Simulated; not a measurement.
A made-up structure of C2H3S2 (charge +1), singlet:

S1  (0.057, -2.248, 1.427)
C2  (-0.259, -0.960, 0.196)
C3  (0.440, 0.476, 0.357)
S4  (0.265, 1.924, -0.764)
H5  (-0.991, -1.139, -0.765)
H6  (1.171, 0.653, 1.318)
H7  (-0.682, 1.295, -1.769)
(Å)

It is relaxed with PBE-D4/def2-SVP and then PBE0-D4/def2-TZVP. Atoms count as bonded within 1.22 times the sum of their covalent radii (H–H: 0.88 Å). The end point is not checked to be a true minimum.

**Question.** Does its bonding change? (Judge from chemistry; the calculation decides.)

**Answer.** Computed: No: no bond forms or breaks.

Where it ends: The first stage lowers the energy by 1.72 eV in 6 steps. It ends as C₂H₃S₂ ([S][CH][CH][SH]), total charge +1:
S1  (0.051, -2.007, 1.275)
C2  (-0.231, -0.857, 0.175)
C3  (0.393, 0.425, 0.319)
S4  (0.236, 1.718, -0.682)
H5  (-0.885, -1.018, -0.683)
H6  (1.046, 0.583, 1.177)
H7  (-0.609, 1.157, -1.580)
(Å)

Labels in which every atom is bracketed show which atoms are joined, not bond orders.

For scale, one of the runs: PBE0-D4/def2-TZVP relaxation, 154 basis functions, launched by `dft run in.yaml --threads 2 --pin off --events-out ev --progress --plain --max-ram 4352MiB`. The run took about 28 s on 2 CPU threads of an Arm Neoverse V2 (shared host).
